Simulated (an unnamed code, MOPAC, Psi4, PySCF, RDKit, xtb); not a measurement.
Dimer: CH4O (SMILES CO) (first 6 atoms) with CH4O (SMILES CO); geometry from B3LYP-D3(BJ)/def2-TZVP, rigid monomers moved along the line of their centres of mass till O2···H12 is 2.62 Å.
(charge 0, multiplicity 1):
```xyz
12

C      0.67965     0.15443    -0.06062
O     -0.51370     0.21170     0.72399
H      1.01781    -0.87471    -0.20692
H      1.44327     0.69474     0.49463
H      0.53995     0.63631    -1.03192
H     -1.21289    -0.27054     0.27076
C      0.57182     0.06543     4.90092
O      0.47063    -0.97050     3.94307
H      1.17040     0.91093     4.53926
H      1.06572    -0.34764     5.78087
H     -0.41015     0.44613     5.20714
H      0.04539    -0.61243     3.14731
```

```csv
level,interaction energy (meV),cost
MMFF94,-128.1,-
UFF,-16.6,-
GFN-FF,-141.5,-
AM1,-73.0,-
PM3,-57.6,-
PM6,-92.5,-
PM7,-155.2,-
GFN1-xTB,-118.2,-
GFN2-xTB,-125.4,-
HF/STO-3G (no counterpoise),-81.3,-
HF/3-21G (no counterpoise),-233.0,-
HF/6-31G*,-137.5,-
HF/6-31G* (no counterpoise),-168.4,-
HF/aug-cc-pVDZ,-121.1,-
PBE/def2-TZVPPD,-132.9,×1
PBE-D3(BJ)/def2-TZVPPD,-153.9,×1
PBE-D4/def2-TZVPPD,-154.4,×1
BP86/6-31G* (no counterpoise),-168.5,-
r2SCAN/def2-TZVPPD,-135.8,×2
r2SCAN-D3(BJ)/def2-TZVPPD,-147.1,×2
r2SCAN-D4/def2-TZVPPD,-146.6,×2
B3LYP/3-21G (no counterpoise),-259.8,-
B3LYP/6-31G*,-137.1,-
B3LYP/6-31G* (no counterpoise),-187.8,-
B3LYP/6-311+G** (no counterpoise),-148.3,-
B3LYP/def2-TZVPPD,-119.1,×1
B3LYP-D3(BJ)/def2-TZVPPD,-148.7,×1
PBE0/def2-TZVPPD,-130.7,×1
PBE0-D3(BJ)/def2-TZVPPD,-151.3,×1
PBE0-D4/def2-TZVPPD,-151.4,×1
M06-2X/6-31G* (no counterpoise),-188.6,-
wB97X-V/def2-TZVPPD,-148.2,×3
wB97M-V/def2-TZVPPD,-145.2,×3
MP2/6-31G*,-150.5,-
MP2/6-31G* (no counterpoise),-205.6,-
MP2/aug-cc-pVDZ,-142.8,-
SCS-MP2/aug-cc-pVDZ,-134.5,-
CCSD/aug-cc-pVDZ,-138.8,-
CCSD(T)/aug-cc-pVDZ,-142.8,×10
SAPT0/jun-cc-pV(D+d)Z,-155.9,-
```

The rows run from -259.8 (B3LYP/3-21G (no counterpoise)) to -16.6 meV (UFF). In aug-cc-pVDZ the value moves HF -121.1, MP2 -142.8, CCSD -138.8, CCSD(T) -142.8, a shift of -21.7 from HF to CCSD(T). The dispersion term adds -21.1 in PBE-D3(BJ), -21.5 in PBE-D4, -11.3 in r2SCAN-D3(BJ). The 6 functionals in def2-TZVPPD without D3 or D4 span 29.1, from wB97X-V to B3LYP.

Interaction energies are E(AB) − E(A) − E(B) at the monomers' geometry in the complex; basis-set methods are counterpoise corrected. Rows marked so take none. RDKit's UFF carries no charges.

Cores are frozen in the correlated methods. Rows in 3-21G, 6-311+G**, 6-31G*, STO-3G carry no dispersion term and start afresh at each structure (6-31G* with six Cartesian d functions). MP2/6-31G* freezes PySCF's default core. The state that AM1, PM3, PM6, PM7 reach isn't checked; PM7 holds dispersion and hydrogen-bond terms.

Codes used: unnamed code (Gaussian orbitals); MOPAC for AM1, PM3, PM6, PM7 (differences of heats of formation); Psi4 for SAPT; PySCF for 3-21G rows, 6-311+G** rows, 6-31G* rows, STO-3G rows, the dispersion terms; RDKit for the force fields; xtb for the GFN methods. Each number belongs to the level named beside it.

Costs are rough ratios of core time to PBE/def2-TZVPPD (about 9 s over the structures, on one shared machine); a dash marks a level with no comparable run of its own.

The unnamed code is an electronic-structure program.
